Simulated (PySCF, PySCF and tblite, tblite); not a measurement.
**C5H9+: a path driven as rotation about a bond, and NMR exchange**

Aim: the barrier and rate of rotation about a bond in C5H9+ (`C=C[CH+]CC`), and what it does to NMR lines.

Programs: PySCF 2.14.0 with density-fitted response routines of our own, and tblite 0.8.0. All values are computed, except where a source is named. Atoms count from 0 throughout.

## 1. The starting structure

14 atoms, charge 1, multiplicity 1; geometry from: force field or distance geometry start.

Bonds of the start (Å): C0–C1 1.35, C0–H5 1.08, C0–H6 1.08, C1–C2 1.43, C1–H7 1.09, C2–C3 1.50, C2–H8 1.09, C3–C4 1.51, C3–H10 1.09, C3–H9 1.11, C4–H11 1.10, C4–H12 1.10, C4–H13 1.10.

## 2. GFN2-xTB relaxation, start minimum

Job settings and geometry (Å):

```
{"job": {"xc": "GFN2-xTB", "basis": "xTB", "kind": "relax"}, "charge": 1, "multiplicity": 1}
C      2.564900     0.427700    -0.550000
C      1.358800     0.502300     0.041800
C      0.382100    -0.540500    -0.069500
C     -0.963400    -0.396800     0.578500
C     -2.040500    -0.010200    -0.403200
H      2.840500    -0.414500    -1.169300
H      3.278800     1.235800    -0.435800
H      1.126500     1.370700     0.664400
H      0.576600    -1.410200    -0.689300
H     -1.230200    -1.368100     1.044500
H     -0.932100     0.326600     1.399800
H     -2.128900    -0.749400    -1.214000
H     -3.016000     0.061500     0.099300
H     -1.817900     0.964700    -0.865100
```

Started as:

```
> OMP_NUM_THREADS=1 python ens_run.py task.json out
```

One launch serves the whole session.

The program printed:

```text
step      E/eV     max force
  0    -401.68446    2.257
  1    -401.79573    0.876
  2    -401.81843    0.533
  3    -401.83220    0.317
  4    -401.84392    0.261
  5    -401.84838    0.180
  6    -401.85155    0.122
  7    -401.85331    0.113
  8    -401.85519    0.112
  9    -401.85691    0.125
 10    -401.85878    0.141
 11    -401.86072    0.114
 12    -401.86281    0.132
 13    -401.86492    0.128
 14    -401.86706    0.114
 15    -401.86916    0.134
 16    -401.87106    0.124
 17    -401.87265    0.110
 18    -401.87387    0.109
 19    -401.87472    0.082
 20    -401.87530    0.060
 21    -401.87567    0.050
 22    -401.87590    0.044
 23    -401.87609    0.044
 24    -401.87627    0.038
 25    -401.87648    0.040
 26    -401.87671    0.041
 27    -401.87695    0.042
 28    -401.87720    0.049
 29    -401.87745    0.049
 30    -401.87770    0.035
 31    -401.87793    0.035
 32    -401.87812    0.031
 33    -401.87829    0.034
 34    -401.87847    0.036
 35    -401.87865    0.034
 36    -401.87881    0.031
 37    -401.87893    0.025
 38    -401.87906    0.027
 39    -401.87921    0.033
 40    -401.87937    0.034
 41    -401.87952    0.038
 42    -401.87965    0.034
 43    -401.87979    0.027
 44    -401.87994    0.036
 45    -401.88011    0.039
 46    -401.88030    0.034
 47    -401.88051    0.034
 48    -401.88075    0.040
 49    -401.88101    0.043
 50    -401.88124    0.041
 51    -401.88143    0.035
 52    -401.88162    0.041
 53    -401.88179    0.033
 54    -401.88189    0.026
 55    -401.88196    0.024
 56    -401.88204    0.021
 57    -401.88213    0.025
 58    -401.88223    0.026
 59    -401.88235    0.025
 60    -401.88248    0.032
 61    -401.88265    0.035
 62    -401.88284    0.036
 63    -401.88305    0.036
 64    -401.88330    0.046
 65    -401.88367    0.071
 66    -401.88427    0.107
 67    -401.88516    0.164
 68    -401.88710    0.185
 69    -401.89121    0.202
 70    -401.89315    0.317
 71    -401.89788    0.193
 72    -401.90159    0.151
 73    -401.90615    0.125
 74    -401.90767    0.332
 75    -401.91487    0.184
 76    -401.91690    0.148
 77    -401.92068    0.169
 78    -401.92348    0.200
 79    -401.92824    0.191
 80    -401.93191    0.170
 81    -401.93946    0.187
 82    -401.94688    0.243
 83    -401.95192    0.214
 84    -401.95102    0.249
 85    -401.95742    0.152
 86    -401.95841    0.193
 87    -401.96048    0.095
 88    -401.96241    0.090
 89    -401.96374    0.079
 90    -401.96475    0.067
 91    -401.96533    0.081
 92    -401.96599    0.070
 93    -401.96672    0.076
 94    -401.96737    0.057
 95    -401.96776    0.047
 96    -401.96801    0.036
 97    -401.96816    0.031
 98    -401.96828    0.028
 99    -401.96841    0.034
100    -401.96852    0.028
101    -401.96860    0.020
102    -401.96862    0.016
103    -401.96863    0.010
104    -401.96865    0.013
105    -401.96867    0.014
106    -401.96869    0.011
107    -401.96871    0.011
108    -401.96873    0.013
109    -401.96876    0.015
110    -401.96879    0.014
111    -401.96881    0.010
112    -401.96882    0.007
113    -401.96883    0.006
114    -401.96883    0.006
115    -401.96883    0.004
116    -401.96884    0.006
117    -401.96884    0.007
118    -401.96885    0.009
119    -401.96885    0.008
120    -401.96886    0.007
121    -401.96887    0.007
122    -401.96888    0.009
123    -401.96889    0.009
124    -401.96891    0.011
125    -401.96893    0.012
126    -401.96896    0.014
127    -401.96899    0.013
128    -401.96902    0.011
129    -401.96905    0.013
130    -401.96908    0.015
131    -401.96910    0.012
132    -401.96911    0.013
133    -401.96913    0.008
134    -401.96915    0.010
135    -401.96916    0.011
136    -401.96917    0.008
137    -401.96918    0.007
138    -401.96919    0.006
139    -401.96919    0.006
140    -401.96920    0.006
141    -401.96920    0.004
142    -401.96920    0.003
```

Relaxing gained 0.285 eV and moved the atoms by 0.67 Å on average (rms).

## 3. Relaxed scan, rotation

Job settings and geometry (Å):

```
{"job": {"xc": "GFN2-xTB", "basis": "xTB", "coordinate": [["t", [0, 1, 2, 3], 0.25], ["t", [0, 1, 2, 8], 0.25], ["t", [7, 1, 2, 3], 0.25], ["t", [7, 1, 2, 8], 0.25]], "kind": "drive"}, "charge": 1, "multiplicity": 1}
C      2.672899     0.299683    -0.451492
C      1.522202     0.345963     0.265546
C      0.299802    -0.063084    -0.286405
C     -0.955796    -0.029705     0.409567
C     -2.204031    -0.332984    -0.395292
H      2.693249    -0.054885    -1.472214
H      3.612881     0.622535    -0.030205
H      1.536331     0.714187     1.284486
H      0.309165    -0.431776    -1.309489
H     -0.861857    -0.761667     1.236477
H     -1.052208     0.907903     0.981096
H     -2.123805    -1.286097    -0.912635
H     -3.073234    -0.370367     0.254486
H     -2.376276     0.439822    -1.141765
```

The program printed:

```text
point  coordinate     E/eV
  0    -75.200     -401.93750
  1    -60.700     -401.84835
  2    -46.000     -401.71084
  3    -31.100     -401.54274
  4    -15.500     -401.40316
  5      0.800     -401.39754
  6     16.400     -401.48864
  7     31.600     -401.63155
  8     46.300     -401.76130
  9     60.700     -401.82947
 10     75.300     -401.84112
 11     90.200     -401.82753
```

The highest point is number 5, 12.5 kcal/mol above the first.

## 4. Nudged elastic band, leg 1

The job, as its differences from that of step 3:

```diff
@@ -1,2 +1,2 @@
-{"job": {"xc": "GFN2-xTB", "basis": "xTB", "coordinate": [["t", [0, 1, 2, 3], 0.25], ["t", [0, 1, 2, 8], 0.25], ["t", [7, 1, 2, 3], 0.25], ["t", [7, 1, 2, 8], 0.25]], "kind": "drive"}, "charge": 1, "multiplicity": 1}
+{"job": {"xc": "GFN2-xTB", "basis": "xTB", "kind": "neb"}, "charge": 1, "multiplicity": 1}
 C      2.672899     0.299683    -0.451492
```

The program printed:

```text
image   E - E0 / eV
  0       0.0000
  1       0.0870
  2       0.3660
  3       0.6016
  4       0.3021
  5       0.1608
  6       0.1262
```

The highest point is number 3, 13.9 kcal/mol above the first.

## 5. Saddle search, leg 1

Job settings and geometry (Å):

```
{"job": {"xc": "GFN2-xTB", "basis": "xTB", "kind": "saddle"}, "charge": 1, "multiplicity": 1}
C      2.485174     0.698701    -0.355613
C      1.627998    -0.034869     0.332226
C      0.321166    -0.516054     0.034311
C     -0.904332     0.091076     0.448889
C     -2.152269    -0.243409    -0.363183
H      2.238297     1.086130    -1.330329
H      3.457223     0.943528     0.033616
H      1.933142    -0.401711     1.320654
H      0.252157    -1.455145    -0.517875
H     -1.059624    -0.384449     1.441289
H     -0.803533     1.159640     0.671154
H     -2.202090    -1.298265    -0.619971
H     -3.047741     0.021510     0.190600
H     -2.145568     0.333316    -1.285766
```

The program printed:

```text
step      E/eV     max force
  0    -401.36758   0.0222
  1    -401.37130   0.0926
  2    -401.36949   0.0237
  3    -401.37074   0.0299
  4    -401.37201   0.0232
  5    -401.37340   0.0480
  6    -401.37267   0.0057
  7    -401.37347   0.0115
  8    -401.37420   0.0116
  9    -401.37490   0.0130
 10    -401.37558   0.0124
 11    -401.37656   0.0124
 12    -401.37759   0.0229
 13    -401.37877   0.0235
 14    -401.38062   0.0378
 15    -401.38284   0.0371
 16    -401.38657   0.0399
 17    -401.39058   0.0733
 18    -401.39549   0.0660
 19    -401.40132   0.0961
 20    -401.40751   0.1361
 21    -401.41526   0.0677
 22    -401.42076   0.1128
 23    -401.42544   0.1066
 24    -401.42306   0.3687
 25    -401.42721   0.0659
 26    -401.42871   0.0350
 27    -401.42916   0.0408
 28    -401.42936   0.0054
 29    -401.42938   0.0081
 30    -401.42935   0.0122
 31    -401.42938   0.0010
lowest wavenumbers (cm-1): -378.6 91.1 169.0 191.7 311.8 380.4
```

Point group C1; 1 imaginary mode, 379i cm⁻¹, carried by H7, H8, C2. Steps downhill from it reached both ends.

## 6. Shieldings, start: B3LYP/pcSseg-1

Job settings and geometry (Å):

```
{"job": {"kind": "nmr", "xc": "B3LYP", "basis": "pcSseg-1", "pop": false}, "charge": 1, "multiplicity": 1}
C      2.672899     0.299683    -0.451492
C      1.522202     0.345963     0.265546
C      0.299802    -0.063084    -0.286405
C     -0.955796    -0.029705     0.409567
C     -2.204031    -0.332984    -0.395292
H      2.693249    -0.054885    -1.472214
H      3.612881     0.622535    -0.030205
H      1.536331     0.714187     1.284486
H      0.309165    -0.431776    -1.309489
H     -0.861857    -0.761667     1.236477
H     -1.052208     0.907903     0.981096
H     -2.123805    -1.286097    -0.912635
H     -3.073234    -0.370367     0.254486
H     -2.376276     0.439822    -1.141765
```

The program printed:

```text
coarse grid: 11016 points
cycle   1  E = -195.5348370740  dE =  6.486e-01  |g| = 3.387e-01  |ddm| = 3.171e+00
cycle   2  E = -195.5200407968  dE =  1.480e-02  |g| = 4.217e-01  |ddm| = 7.463e-01
cycle   3  E = -195.5637177063  dE = -4.368e-02  |g| = 6.923e-02  |ddm| = 3.392e-01
cycle   4  E = -195.5644165905  dE = -6.989e-04  |g| = 4.619e-02  |ddm| = 8.170e-02
cycle   5  E = -195.5650300565  dE = -6.135e-04  |g| = 7.770e-03  |ddm| = 4.276e-02
cycle   6  E = -195.5650466791  dE = -1.662e-05  |g| = 2.322e-03  |ddm| = 8.862e-03
cycle   7  E = -195.5650479872  dE = -1.308e-06  |g| = 2.288e-04  |ddm| = 1.819e-03
final grid: 104392 points
cycle   8  E = -195.6058546450  dE = -2.923e-05  |g| = 5.554e-03  |ddm| = 2.078e-02
cycle   9  E = -195.6058537422  dE =  9.028e-07  |g| = 5.875e-03  |ddm| = 8.643e-03
cycle  10  E = -195.6058627329  dE = -8.991e-06  |g| = 5.846e-04  |ddm| = 4.615e-03
cycle  11  E = -195.6058628051  dE = -7.221e-08  |g| = 2.898e-04  |ddm| = 6.499e-04
cycle  12  E = -195.6058628288  dE = -2.371e-08  |g| = 7.521e-05  |ddm| = 2.793e-04
cycle  13  E = -195.6058628302  dE = -1.424e-09  |g| = 1.622e-05  |ddm| = 6.733e-05
cycle  14  E = -195.6058628303  dE = -7.100e-11  |g| = 2.624e-06  |ddm| = 1.999e-05
converged SCF energy = -195.6058628303

GIAO shielding tensors (ppm)
atom      isotropic    diamagn.    paramagn.     s11        s22        s33       span
  0 C      -26.710     252.893    -279.603   -142.505    -93.528    155.902    298.407
  1 C       28.696     256.325    -227.629    -73.230      2.424    156.893    230.123
  2 C      -89.699     259.551    -349.250   -238.624   -154.768    124.294    362.918
  3 C      126.774     252.176    -125.402     94.813    134.259    151.251     56.438
  4 C      168.249     244.463     -76.215    153.232    167.668    183.846     30.614
  5 H       23.016      29.106      -6.090     17.223     24.363     27.462     10.239
  6 H       22.522      26.402      -3.880     17.568     23.552     26.446      8.878
  7 H       23.563      31.311      -7.748     20.215     22.475     27.999      7.784
  8 H       21.399      33.830     -12.432     12.587     23.127     28.481     15.894
  9 H       27.424      29.680      -2.256     22.649     27.395     32.227      9.578
 10 H       27.257      30.324      -3.067     22.896     27.326     31.549      8.653
 11 H       29.833      28.651       1.181     26.199     27.504     35.794      9.595
 12 H       29.697      26.528       3.169     25.176     27.593     36.322     11.146
 13 H       29.762      28.452       1.310     26.171     27.425     35.689      9.518
```

Run time: 15 s. Hardware: 1 thread of Arm Neoverse V1, shared host; peak memory 0.61 GiB.

This run: HOMO -14.08 eV, LUMO -9.42 eV.

## 7. Shieldings, saddle of leg 1: B3LYP/pcSseg-1

Job settings and geometry (Å):

```
{"job": {"kind": "nmr", "xc": "B3LYP", "basis": "pcSseg-1", "pop": false}, "charge": 1, "multiplicity": 1}
C      2.600243     0.714983     0.027427
C      1.604916    -0.141946     0.138015
C      0.290910    -0.260244    -0.389189
C     -0.899588     0.199942     0.253935
C     -2.214895    -0.484791    -0.079181
H      2.504928     1.616839    -0.555269
H      3.540852     0.559205     0.525244
H      1.739370    -1.039865     0.763352
H      0.179527    -0.800543    -1.330781
H     -0.778543     0.411450     1.321342
H     -0.924805     1.210797    -0.222387
H     -2.277784    -1.431859     0.453176
H     -3.052925     0.128869     0.237715
H     -2.312207    -0.682838    -1.143400
```

The program printed:

```text
coarse grid: 11016 points
cycle   1  E = -195.4724054220  dE =  7.328e-01  |g| = 4.510e-01  |ddm| = 3.181e+00
cycle   2  E = -195.3871538845  dE =  8.525e-02  |g| = 7.310e-01  |ddm| = 1.148e+00
cycle   3  E = -195.5266116227  dE = -1.395e-01  |g| = 9.256e-02  |ddm| = 6.636e-01
cycle   4  E = -195.5283436339  dE = -1.732e-03  |g| = 4.576e-02  |ddm| = 9.967e-02
cycle   5  E = -195.5288514298  dE = -5.078e-04  |g| = 1.150e-02  |ddm| = 4.029e-02
cycle   6  E = -195.5288858103  dE = -3.438e-05  |g| = 2.588e-03  |ddm| = 1.008e-02
cycle   7  E = -195.5288875282  dE = -1.718e-06  |g| = 4.069e-04  |ddm| = 2.368e-03
final grid: 104392 points
cycle   8  E = -195.5697144180  dE = -2.895e-05  |g| = 5.742e-03  |ddm| = 2.174e-02
cycle   9  E = -195.5697132963  dE =  1.122e-06  |g| = 6.147e-03  |ddm| = 8.541e-03
cycle  10  E = -195.5697229418  dE = -9.646e-06  |g| = 5.026e-04  |ddm| = 4.426e-03
cycle  11  E = -195.5697229969  dE = -5.508e-08  |g| = 1.995e-04  |ddm| = 5.474e-04
cycle  12  E = -195.5697230064  dE = -9.483e-09  |g| = 7.771e-05  |ddm| = 2.104e-04
cycle  13  E = -195.5697230079  dE = -1.507e-09  |g| = 1.898e-05  |ddm| = 6.870e-05
cycle  14  E = -195.5697230080  dE = -9.936e-11  |g| = 3.006e-06  |ddm| = 1.816e-05
converged SCF energy = -195.5697230080

GIAO shielding tensors (ppm)
atom      isotropic    diamagn.    paramagn.     s11        s22        s33       span
  0 C       57.606     251.421    -193.815    -36.400     35.032    174.185    210.585
  1 C       26.923     263.183    -236.260    -54.276     48.796     86.249    140.526
  2 C     -155.494     261.019    -416.512   -348.831   -244.483    126.833    475.664
  3 C      101.520     255.108    -153.587     51.444    103.796    149.322     97.878
  4 C      163.036     245.266     -82.230    144.533    162.213    182.362     37.828
  5 H       25.704      29.979      -4.275     23.313     25.320     28.479      5.167
  6 H       25.386      26.482      -1.096     23.311     24.937     27.911      4.600
  7 H       24.524      29.095      -4.572     23.415     24.626     25.530      2.115
  8 H       18.668      31.708     -13.039      7.482     22.074     26.449     18.966
  9 H       26.482      31.311      -4.829     23.508     26.662     29.275      5.767
 10 H       28.011      30.008      -1.996     22.601     28.415     33.018     10.417
 11 H       29.485      28.183       1.302     25.610     27.237     35.607      9.997
 12 H       29.191      26.711       2.479     25.300     27.190     35.082      9.783
 13 H       29.451      28.634       0.817     25.996     27.209     35.146      9.150
```

It took 13 s on 1 thread of Arm Neoverse V1, shared host; peak memory 0.61 GiB.

In short: HOMO -13.10 eV, LUMO -9.47 eV.

## 8. Shieldings, end: B3LYP/pcSseg-1

Job settings and geometry (Å):

```
{"job": {"kind": "nmr", "xc": "B3LYP", "basis": "pcSseg-1", "pop": false}, "charge": 1, "multiplicity": 1}
C      2.211726     0.872476    -0.160842
C      1.703479    -0.367450     0.038794
C      0.338528    -0.699107    -0.009403
C     -0.770318     0.200357     0.151162
C     -2.095546    -0.242070    -0.456774
H      1.603578     1.712036    -0.463873
H      3.272848     1.054911    -0.085799
H      2.394370    -1.187305     0.204025
H      0.097649    -1.752132    -0.134815
H     -0.918886     0.206060     1.251265
H     -0.520779     1.241358    -0.081405
H     -2.347292    -1.263597    -0.183444
H     -2.898103     0.409563    -0.124836
H     -2.038420    -0.186199    -1.541853
```

The program printed:

```text
coarse grid: 11016 points
cycle   1  E = -195.5288885903  dE =  6.496e-01  |g| = 3.397e-01  |ddm| = 3.178e+00
cycle   2  E = -195.5087596110  dE =  2.013e-02  |g| = 4.459e-01  |ddm| = 7.321e-01
cycle   3  E = -195.5575075862  dE = -4.875e-02  |g| = 8.132e-02  |ddm| = 3.597e-01
cycle   4  E = -195.5587062802  dE = -1.199e-03  |g| = 4.863e-02  |ddm| = 9.617e-02
cycle   5  E = -195.5593896009  dE = -6.833e-04  |g| = 6.397e-03  |ddm| = 4.213e-02
cycle   6  E = -195.5594001960  dE = -1.060e-05  |g| = 2.149e-03  |ddm| = 7.193e-03
cycle   7  E = -195.5594013671  dE = -1.171e-06  |g| = 2.053e-04  |ddm| = 1.741e-03
final grid: 104392 points
cycle   8  E = -195.6000036632  dE = -3.220e-05  |g| = 5.982e-03  |ddm| = 2.612e-02
cycle   9  E = -195.6000026006  dE =  1.063e-06  |g| = 6.358e-03  |ddm| = 9.202e-03
cycle  10  E = -195.6000130498  dE = -1.045e-05  |g| = 4.873e-04  |ddm| = 4.730e-03
cycle  11  E = -195.6000130926  dE = -4.283e-08  |g| = 2.619e-04  |ddm| = 5.406e-04
cycle  12  E = -195.6000131092  dE = -1.660e-08  |g| = 9.578e-05  |ddm| = 2.651e-04
cycle  13  E = -195.6000131118  dE = -2.537e-09  |g| = 2.286e-05  |ddm| = 8.658e-05
cycle  14  E = -195.6000131119  dE = -1.474e-10  |g| = 3.157e-06  |ddm| = 2.374e-05
converged SCF energy = -195.6000131119

GIAO shielding tensors (ppm)
atom      isotropic    diamagn.    paramagn.     s11        s22        s33       span
  0 C      -14.412     255.580    -269.992   -129.062    -81.939    167.765    296.827
  1 C       31.740     256.027    -224.288    -77.347     15.005    157.561    234.908
  2 C      -87.112     259.806    -346.918   -254.593   -143.399    136.657    391.251
  3 C      127.504     253.049    -125.545     89.754    125.743    167.014     77.260
  4 C      165.156     244.997     -79.841    143.749    168.259    183.460     39.711
  5 H       22.669      31.282      -8.613     16.906     23.712     27.388     10.483
  6 H       23.039      26.390      -3.351     19.397     23.531     26.190      6.793
  7 H       23.430      28.790      -5.360     21.708     22.342     26.241      4.533
  8 H       20.900      31.907     -11.007     12.206     22.163     28.332     16.126
  9 H       27.970      29.824      -1.854     23.050     27.237     33.623     10.573
 10 H       27.272      32.573      -5.301     23.371     27.102     31.344      7.974
 11 H       29.715      28.483       1.232     25.939     27.547     35.658      9.718
 12 H       29.457      27.178       2.279     25.259     27.324     35.787     10.528
 13 H       29.838      28.665       1.173     25.900     27.668     35.945     10.046
```

Wall time 13 s (1 thread of Arm Neoverse V1, shared host); peak memory 0.62 GiB.

In short: HOMO -14.17 eV, LUMO -9.50 eV.

(Continued in part 2 of 2.)
